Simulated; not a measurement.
Reaction (formal hydrolysis of a C–F bond): `COCCF` + H₂O → `COCCO` + H–F

Calculated with an electronic-structure code (gas phase, PBE0-D4/def2-TZVP geometries, no zero-point term in ΔE). CBS: MP2 limit from def2 TZ/QZ plus the TZ coupled-cluster correction, frozen cores. This one scheme is used for every species. Functionals use def2-TZVPP. One conformer a species, not always the lowest.

| level | ΔE (kJ/mol) |
| --- | --- |
| PBE0-D4 | -7.1 |
| ωB97M-V | -4.0 |
| PBE0 | -6.0 |
| MP2/def2-TZVPP | -13.3 |
| SCS-MP2/def2-TZVPP | -9.4 |
| MP2/def2-QZVPP | -13.3 |
| MP2/CBS(def2) | -13.3 |
| CCSD/CBS(def2) | -8.1 |

(1) What does CCSD(T)/CBS give? (Best estimate.)

Largest T1 diagnostic among the species: 0.011.

Answers

(1) The calculation gave: -9.1 kJ/mol. The listed levels differ from it by 2.0, 5.1, 3.1, -4.2, -0.3, -4.2, -4.2, 1.0 kJ/mol.

In def2-TZVPP, CCSD(T) changes the Hartree–Fock value by −9.3 kJ/mol (the triples alone add −0.9 kJ/mol) and MP2 changes it by −13.6 kJ/mol.

CCSD(T)/CBS has its own doubt, a few kJ/mol and more with outer-core shells, so smaller differences from it don't rank the levels.

Wall times of runs on species here: MP2/def2-QZVPP single point (2 runs), 17 to 22 s each. They ran on 2 to 4 threads of AMD EPYC 7R13 or Arm Neoverse V1, plus one NVIDIA H100 GPU for one of the runs. Shared hosts and GPUs; development build.
